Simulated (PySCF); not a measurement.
These 7 structures share the formula C4H3N. Level of theory: PySCF, PBE0-D3(BJ)/def2-SVP geometry optimisation, gas phase. One conformer each; no zero-point energy, no entropy. No frequencies were run at this level. Point groups hold within 0.08 Å.

**Question.** Rank from lowest to highest electronic energy at this level (kcal/mol).
A. `C#CC1=NC1`
B. 3-butynenitrile (`C#CCC#N`)
C. `CC#CC#N`
D. `N#CC1=CC1`
E. cyanoallene (`C=C=CC#N`)
F. propynyl isocyanide, `[C-]#[N+]C#CC`
G. 1-isocyanoprop-2-yne, `[C-]#[N+]CC#C`

**Answer.** C (0.0), E (3.3), B (11.9), D (19.1), F (25.3), G (34.0), A (43.3).

As drawn, the lowest has a C≡N group, which the highest lacks; the highest has a three-membered ring and a C=N bond, which the lowest lacks.

```tsv
SMILES	E (Eh)	E rel (kcal/mol)	dipole (D)	point group	A, B, C (MHz)
CC#CC#N	-208.49717	0.0	5.18	C3v	157633, 2062, 2062
C=C=CC#N	-208.49187	3.3	4.27	Cs	25852, 2679, 2470
C#CCC#N	-208.47816	11.9	3.56	Cs	20093, 2883, 2561
N#CC1=CC1	-208.46669	19.1	3.83	Cs	23909, 3301, 2959
[C-]#[N+]C#CC	-208.45677	25.3	4.25	C3v	158079, 2195, 2195
[C-]#[N+]CC#C	-208.44299	34.0	3.64	Cs	20746, 3052, 2706
C#CC1=NC1	-208.42809	43.3	2.46	Cs	26870, 3284, 2987
```

**Question.** As an exercise, what shares would exp(−E/RT) give at 2000 K from these electronic energies alone (no entropy, no degeneracies)?

**Answer.** RT = 3.974 kcal/mol: CC#CC#N 67.0 %, C=C=CC#N 29.0 %, C#CCC#N 3.3 %, N#CC1=CC1 0.5 %, [C-]#[N+]C#CC 0.1 %, [C-]#[N+]CC#C under 0.1 %, C#CC1=NC1 under 0.1 %.

Cost: 7 timed runs behind this (PBE0-D3(BJ)/def2-SVP geometry optimisation; inputs of 8 atoms) took 6.7 to 15 s of wall time each (median 12 s), on one thread of AMD EPYC 7B13 or Arm Neoverse V1 (where recorded). Some hosts were shared with other jobs, which can slow a run.
